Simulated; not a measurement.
System: sum formula AlN3H6, charge 0, multiplicity 1. SMILES: [NH2][Al]([NH2])[NH2]
Coordinates optimised at B3LYP-D3(BJ)/def2-TZVP:
```
Al
N 1 1.7743
H 2 1.0069 1 124.98
H 2 1.0069 3 110.03 1 180.00
N 1 1.7743 2 120.00 3 -166.93
H 5 1.0069 1 124.98 2 -166.93
H 5 1.0069 6 110.03 1 -180.00
N 1 1.7743 2 120.00 3 13.07
H 8 1.0069 1 124.98 2 13.07
H 8 1.0069 9 110.03 1 180.00
```
Charge 0, spin multiplicity 1.


Wanted: enthalpy of formation at 298 K (from the atomisation energy, B3LYP-D3(BJ)/def2-TZVP harmonic zero-point and thermal terms from the program, and the atoms' enthalpies of formation in the G2/97 table; no spin-orbit terms, and no core term in the frozen-core levels), in eV. Valence correlation only, unless marked. UHF or UKS for open shells. No spin-orbit coupling. Non-relativistic. The coupled-cluster limit lacks core correlation, which all-electron functionals hold. CBS marks a two-point X^-3 extrapolation of the correlation energy; Hartree-Fock from the larger set.

| level | program | enthalpy of formation at 298 K (eV) |
|---|---|---|
| HF/cc-pV(Q+d)Z | unnamed code | 9.09 |

### Question
What does CCSD(T)/CBS(aug-cc-pV(T+d)Z,aug-cc-pV(Q+d)Z) give?

### Answer
-2.70 eV
